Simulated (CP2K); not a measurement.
# [OF2]+ (SMILES F[O+]F) at PM3

Aim: the vertical doublet–quartet gap of [OF2]+ at PM3, from 2 runs. 

Program for the calculation: CP2K 2026.2.

14 further runs of the same task are left out: 11 that didn't finish, 3 set aside as unsound or not needed.

## Step 1: The structure to begin with

[OF2]+: 3 atoms, total charge +1, spin state doublet. As SMILES, `F[O+]F`. Geometry: relaxed at PBE0-D4/def2-TZVP.

Bond lengths: F1–O2 1.297 Å, O2–F3 1.297 Å. Angles: F1–O2–F3 108.0°.

## Step 2: The energy at PM3

molecule.xyz

```xyz
3

F      0.920200    -0.309010     0.473410
O      0.000640     0.505210     0.055670
F     -0.920840    -0.196190    -0.529090
```

mol.inp

```
&GLOBAL
    PROJECT_NAME mol
    RUN_TYPE ENERGY
    PRINT_LEVEL MEDIUM
&END GLOBAL

&FORCE_EVAL
    METHOD QUICKSTEP
    &DFT
        CHARGE 1
        MULTIPLICITY 2
        SPIN_POLARIZED T
        &QS
            METHOD PM3
            EPS_DEFAULT 1.0E-10
            &SE
                &COULOMB
                    CUTOFF [angstrom] 50
                    RC_RANGE [angstrom] 0
                &END COULOMB
                &EXCHANGE
                    CUTOFF [angstrom] 50
                    RC_RANGE [angstrom] 0
                &END EXCHANGE
            &END SE
        &END QS
        &POISSON
            PERIODIC NONE
            POISSON_SOLVER ANALYTIC
        &END POISSON
        &SCF
            SCF_GUESS ATOMIC
            EPS_SCF 1.0E-06
            MAX_SCF 150
            ADDED_MOS 2
            &DIAGONALIZATION
                ALGORITHM STANDARD
            &END DIAGONALIZATION
            &MIXING
                METHOD DIRECT_P_MIXING
                ALPHA 0.4
            &END MIXING
        &END SCF
        &PRINT
            &MOMENTS
                PERIODIC F
                REFERENCE COM
                MAX_MOMENT 1
            &END MOMENTS
            &MO ON
                ENERGIES T
                OCCUPATION_NUMBERS T
                NDIGITS 6
                &EACH
                    QS_SCF 0
                &END EACH
                ADD_LAST NUMERIC
            &END MO
            &HIRSHFELD OFF
            &END HIRSHFELD
        &END PRINT
    &END DFT
    &SUBSYS
        &CELL
            ABC 9.8 8.8 9
            PERIODIC NONE
        &END CELL
        &TOPOLOGY
            COORD_FILE_NAME molecule.xyz
            COORD_FILE_FORMAT XYZ
            &CENTER_COORDINATES
            &END CENTER_COORDINATES
        &END TOPOLOGY
    &END SUBSYS
&END FORCE_EVAL
```

Launch:

```console
OMP_NUM_THREADS=1 cp2k.psmp mol.inp > mol.out
```

The log of the run:

```text
CP2K| version string:                                       CP2K version 2026.2
[...]
 GLOBAL| Method name                                                        CP2K
[...]
 GLOBAL| Run type                                                         ENERGY
[...]
                             - Atoms:                                          3
[...]
                             - Spherical basis functions:                     12
[...]
 Number of electrons:                                                         10
[...]
     1 P_Mix/Diag. 0.40E+00    0.0     0.47537848       -40.0514998019 -4.01E+01
[...]
    15 DIIS/Diag.  0.26E-06    0.0     0.00000098       -42.4700394065 -5.17E-11
  *** SCF run converged in    15 steps ***
  Core-core repulsion energy [eV]:                           1002.46113684210752
  Core Hamiltonian energy [eV]:                             -1908.69220315418306
  Two-electron integral energy [eV]:                         -498.87495676221312
  Electronic energy [eV]:                                   -2158.12968153528982
  Total energy [eV]:                                        -1155.66854469318196
  Atomic reference energy [eV]:                              1168.59756270812773
  Heat of formation [kcal/mol]:                               298.15026197552771
[...]
 SE_DIPOLE| Moment [Debye]         -0.00127591      -1.02492804      -0.11293379
 SE_DIPOLE| Derivative [a.u.]       0.00000000       0.00000000       0.00000000
 ENERGY| Total FORCE_EVAL ( QS ) energy [hartree]            -42.470039406494053
[...]
```

Wall time 0.22 s (1 thread of Arm Neoverse V2, shared host).

## Step 3: The quartet, same level

molecule.xyz is that of step 2.

run.inp

```
&GLOBAL
  PROJECT run
  RUN_TYPE ENERGY
  PRINT_LEVEL MEDIUM
&END GLOBAL
&FORCE_EVAL
  METHOD QUICKSTEP
  &DFT
    CHARGE 1
    MULTIPLICITY 4
    UKS T
    ! Quickstep
    &QS
      METHOD PM3
      EPS_DEFAULT 1.0E-10
      &SE
        &COULOMB
          CUTOFF [angstrom] 50
          RC_RANGE [angstrom] 0
        &END COULOMB
        &EXCHANGE
          CUTOFF [angstrom] 50
          RC_RANGE [angstrom] 0
        &END EXCHANGE
      &END SE
    &END QS
    ! isolated system
    &POISSON
      PERIODIC NONE
      POISSON_SOLVER ANALYTIC
    &END POISSON
    ! self-consistent field
    &SCF
      SCF_GUESS ATOMIC
      EPS_SCF 1.0E-06
      MAX_SCF 150
      ADDED_MOS 2
      &DIAGONALIZATION
        ALGORITHM STANDARD
      &END DIAGONALIZATION
      &MIXING
        METHOD DIRECT_P_MIXING
        ALPHA 0.4
      &END MIXING
    &END SCF
    &PRINT
      &MOMENTS
        PERIODIC F
        REFERENCE COM
        MAX_MOMENT 1
      &END MOMENTS
      &MO ON
        ENERGIES T
        OCCUPATION_NUMBERS T
        NDIGITS 6
        &EACH
          QS_SCF 0
        &END EACH
        ADD_LAST NUMERIC
      &END MO
      &HIRSHFELD OFF
      &END HIRSHFELD
    &END PRINT
  &END DFT
  &SUBSYS
    ! box in angstrom
    &CELL
      ABC 9.8 8.8 9
      PERIODIC NONE
    &END CELL
    &TOPOLOGY
      COORD_FILE_NAME molecule.xyz
      COORD_FILE_FORMAT XYZ
      &CENTER_COORDINATES
      &END CENTER_COORDINATES
    &END TOPOLOGY
  &END SUBSYS
&END FORCE_EVAL
```

Launch:

```console
OMP_NUM_THREADS=1 cp2k.psmp run.inp > run.out
```

The log of the run:

```text
CP2K| version string:                                       CP2K version 2026.2
[...]
 GLOBAL| Method name                                                        CP2K
[...]
 GLOBAL| Run type                                                         ENERGY
[...]
 *** WARNING in qs_environment.F:2210 :: More added MOs requested than     ***
 *** available. The full set of unoccupied MOs will be used. Use           ***
 *** 'ADDED_MOS -1' to always use all available MOs and to get rid of this ***
[...]
                             - Atoms:                                          3
[...]
                             - Spherical basis functions:                     12
[...]
 Number of electrons:                                                         11
[...]
     1 P_Mix/Diag. 0.40E+00    0.0     0.47566883       -40.0514998019 -4.01E+01
[...]
    23 DIIS/Diag.  0.57E-06    0.0     0.00000090       -42.2577927712 -6.43E-12
  *** SCF run converged in    23 steps ***
  Core-core repulsion energy [eV]:                           1002.46113684210752
  Core Hamiltonian energy [eV]:                             -1896.38858607692282
  Two-electron integral energy [eV]:                         -511.93114158722625
  Electronic energy [eV]:                                   -2152.35415687053592
  Total energy [eV]:                                        -1149.89302002842828
  Atomic reference energy [eV]:                              1168.59756270812773
  Heat of formation [kcal/mol]:                               431.33703531375733
[...]
 SE_DIPOLE| Moment [Debye]         -0.00073918      -0.61623640      -0.06788585
 SE_DIPOLE| Derivative [a.u.]       0.00000000       0.00000000       0.00000000
 ENERGY| Total FORCE_EVAL ( QS ) energy [hartree]            -42.257792771218199
[...]
```

Run time: 0.24 s. Hardware: 1 thread of Arm Neoverse V2, shared host.

## Step 4: Results

Level: PM3.

| quantity | value |
| --- | --- |
| doublet: total energy | -42.47004 Eh |
| doublet: HOMO energy (highest over α and β) | -23.21 eV |
| doublet: LUMO energy (lowest over α and β) | -12.56 eV |
| doublet: heat of formation | 298.2 kcal/mol |
| quartet: total energy | -42.25779 Eh |
| quartet: HOMO energy (highest over α and β) | -19.15 eV |
| quartet: LUMO energy (lowest over α and β) | -14.84 eV |
| quartet: heat of formation | 431.3 kcal/mol |
| vertical energy of the quartet above the doublet | 5.776 eV |

What this shows: At this shape the quartet lies 5.78 eV (133 kcal/mol) above the doublet.
